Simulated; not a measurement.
Molecular dynamics of AlH$_{4}$O$_{2}$, charge +1

input.yaml

```yaml
crystal:
  periodic: [false, false, false]
  atoms:
    - { symbol: O, position_ang: [-1.208466, -1.004954, -0.236068] }
    - { symbol: Al, position_ang: [-0.071465, 0.050979, -0.796398] }
    - { symbol: O, position_ang: [0.731824, 0.511252, 0.835173] }
    - { symbol: H, position_ang: [-1.92423, -1.586912, -0.4966] }
    - { symbol: H, position_ang: [0.591362, 0.78967, -1.987354] }
    - { symbol: H, position_ang: [0.412938, 0.119515, 1.66852] }
    - { symbol: H, position_ang: [1.468027, 1.120451, 1.012727] }
total_charge: 1
basis:
  gaussian: { orbitals: def2-SVP }
hamiltonian:
  xc: pbe0
md:
  timestep: 1.0
  n_steps: 250
  ensemble: nve
  temperature: 700.0
  initial_velocities: maxwell_boltzmann
  seed: 861689
  masses: [{ species: H, mass: 10.0 }]
```

Launched with:

```bash
$ dft run input.yaml --threads 1 --pin off --max-ram 2048MiB --backend cpu --events-out ev --progress --plain --runs-dir out
```

It starts from a relaxed structure.

Output, in part (one step line in 9, the closing report, with atoms numbered from 0):

```
md step     0: t =     0.00 fs  T =   700.0 K  F+E_penalty+E_count = -10738.43173878 eV  E_kin = 0.452410 eV  conserved = -10737.97932878 eV  (22 SCF iters)
md step     9: t =     9.00 fs  T =   474.3 K  F+E_penalty+E_count = -10738.28374579 eV  E_kin = 0.306524 eV  conserved = -10737.97722149 eV  (22 SCF iters)
md step    18: t =    18.00 fs  T =   271.0 K  F+E_penalty+E_count = -10738.15085572 eV  E_kin = 0.175123 eV  conserved = -10737.97573263 eV  (23 SCF iters)
md step    27: t =    27.00 fs  T =   262.6 K  F+E_penalty+E_count = -10738.14657170 eV  E_kin = 0.169702 eV  conserved = -10737.97686922 eV  (23 SCF iters)
md step    36: t =    36.00 fs  T =   349.9 K  F+E_penalty+E_count = -10738.20449930 eV  E_kin = 0.226172 eV  conserved = -10737.97832764 eV  (22 SCF iters)
md step    45: t =    45.00 fs  T =   253.1 K  F+E_penalty+E_count = -10738.14103502 eV  E_kin = 0.163608 eV  conserved = -10737.97742686 eV  (22 SCF iters)
md step    54: t =    54.00 fs  T =   166.5 K  F+E_penalty+E_count = -10738.08377765 eV  E_kin = 0.107584 eV  conserved = -10737.97619386 eV  (23 SCF iters)
md step    63: t =    63.00 fs  T =   330.1 K  F+E_penalty+E_count = -10738.19136342 eV  E_kin = 0.213370 eV  conserved = -10737.97799354 eV  (22 SCF iters)
md step    72: t =    72.00 fs  T =   438.9 K  F+E_penalty+E_count = -10738.26258228 eV  E_kin = 0.283649 eV  conserved = -10737.97893282 eV  (22 SCF iters)
md step    81: t =    81.00 fs  T =   300.4 K  F+E_penalty+E_count = -10738.17128919 eV  E_kin = 0.194131 eV  conserved = -10737.97715831 eV  (23 SCF iters)
md step    90: t =    90.00 fs  T =   249.5 K  F+E_penalty+E_count = -10738.13701882 eV  E_kin = 0.161248 eV  conserved = -10737.97577080 eV  (23 SCF iters)
md step    99: t =    99.00 fs  T =   332.2 K  F+E_penalty+E_count = -10738.19142608 eV  E_kin = 0.214688 eV  conserved = -10737.97673808 eV  (22 SCF iters)
md step   108: t =   108.00 fs  T =   554.3 K  F+E_penalty+E_count = -10738.33682748 eV  E_kin = 0.358218 eV  conserved = -10737.97860962 eV  (22 SCF iters)
md step   117: t =   117.00 fs  T =   443.6 K  F+E_penalty+E_count = -10738.26448341 eV  E_kin = 0.286668 eV  conserved = -10737.97781572 eV  (22 SCF iters)
md step   126: t =   126.00 fs  T =   232.6 K  F+E_penalty+E_count = -10738.12630894 eV  E_kin = 0.150350 eV  conserved = -10737.97595898 eV  (23 SCF iters)
md step   135: t =   135.00 fs  T =   324.0 K  F+E_penalty+E_count = -10738.18671371 eV  E_kin = 0.209420 eV  conserved = -10737.97729405 eV  (22 SCF iters)
md step   144: t =   144.00 fs  T =   422.6 K  F+E_penalty+E_count = -10738.25180833 eV  E_kin = 0.273099 eV  conserved = -10737.97870892 eV  (22 SCF iters)
md step   153: t =   153.00 fs  T =   331.3 K  F+E_penalty+E_count = -10738.19176923 eV  E_kin = 0.214102 eV  conserved = -10737.97766763 eV  (22 SCF iters)
md step   162: t =   162.00 fs  T =   239.4 K  F+E_penalty+E_count = -10738.13096623 eV  E_kin = 0.154697 eV  conserved = -10737.97626912 eV  (23 SCF iters)
md step   171: t =   171.00 fs  T =   244.2 K  F+E_penalty+E_count = -10738.13470472 eV  E_kin = 0.157857 eV  conserved = -10737.97684787 eV  (23 SCF iters)
md step   180: t =   180.00 fs  T =   436.4 K  F+E_penalty+E_count = -10738.26062883 eV  E_kin = 0.282064 eV  conserved = -10737.97856452 eV  (22 SCF iters)
md step   189: t =   189.00 fs  T =   409.7 K  F+E_penalty+E_count = -10738.24276435 eV  E_kin = 0.264779 eV  conserved = -10737.97798495 eV  (22 SCF iters)
md step   198: t =   198.00 fs  T =   252.0 K  F+E_penalty+E_count = -10738.13875895 eV  E_kin = 0.162837 eV  conserved = -10737.97592178 eV  (22 SCF iters)
md step   207: t =   207.00 fs  T =   381.9 K  F+E_penalty+E_count = -10738.22338384 eV  E_kin = 0.246807 eV  conserved = -10737.97657659 eV  (22 SCF iters)
md step   216: t =   216.00 fs  T =   526.1 K  F+E_penalty+E_count = -10738.31814868 eV  E_kin = 0.340018 eV  conserved = -10737.97813066 eV  (22 SCF iters)
md step   225: t =   225.00 fs  T =   478.4 K  F+E_penalty+E_count = -10738.28717265 eV  E_kin = 0.309170 eV  conserved = -10737.97800306 eV  (22 SCF iters)
md step   234: t =   234.00 fs  T =   320.0 K  F+E_penalty+E_count = -10738.18332529 eV  E_kin = 0.206785 eV  conserved = -10737.97654060 eV  (22 SCF iters)
md step   243: t =   243.00 fs  T =   239.8 K  F+E_penalty+E_count = -10738.13170515 eV  E_kin = 0.155009 eV  conserved = -10737.97669601 eV  (23 SCF iters)
md step   250: t =   250.00 fs  T =   317.2 K  F+E_penalty+E_count = -10738.18300542 eV  E_kin = 0.205026 eV  conserved = -10737.97797933 eV  (23 SCF iters)
Total energy: -10738.18303299 eV, -394.6209478604 hartree
Atom 0 at    -1.166780    -1.109845    -0.411583 Å, force     1.985989     0.911969     0.330321 eV/Å
Atom 1 at     0.020669    -0.039537    -0.772436 Å, force    -0.660749     0.099872    -0.178812 eV/Å
Atom 2 at     0.763524     0.538697     0.842229 Å, force    -0.525910    -0.163449     1.479495 eV/Å
Atom 3 at    -2.023428    -1.454847    -0.425478 Å, force    -1.798978    -0.930938    -0.088340 eV/Å
Atom 4 at     0.344448     0.885707    -1.948500 Å, force     0.430457     0.074530    -0.238800 eV/Å
Atom 5 at     0.245161     0.434234     1.693204 Å, force     0.587670    -0.028725    -1.037152 eV/Å
Atom 6 at     1.615915     0.945763     1.082929 Å, force    -0.018480     0.036741    -0.266712 eV/Å
Dipole moment:     0.459328     0.347879     0.580036 e Å
```

All steps were run. The conserved energy stayed within 0.55 meV per atom of its start (net change 0.19 meV per atom), so the integration is sound. The temperature averaged 0.50 of the 700 K drawn at the start: a run that starts near a minimum puts about half its kinetic energy into the potential. A run of 0.25 ps of so small a system gives no equilibrium averages. Limits of this set-up: the dipole of an ion depends on the origin.

The same pairs are bonded in the first frame and the last. Pairs count as bonded within 1.25 times the sum of covalent radii (0.12 Å more for H–H).

Last frame:

```xyz
7
Properties=species:S:1:pos:R:3
O -1.167 -1.110 -0.412
Al 0.021 -0.040 -0.772
O 0.763 0.539 0.842
H -2.023 -1.455 -0.425
H 0.344 0.886 -1.948
H 0.245 0.434 1.693
H 1.616 0.946 1.083
```

The run took 7.8 min on 1 CPU thread of a shared host.
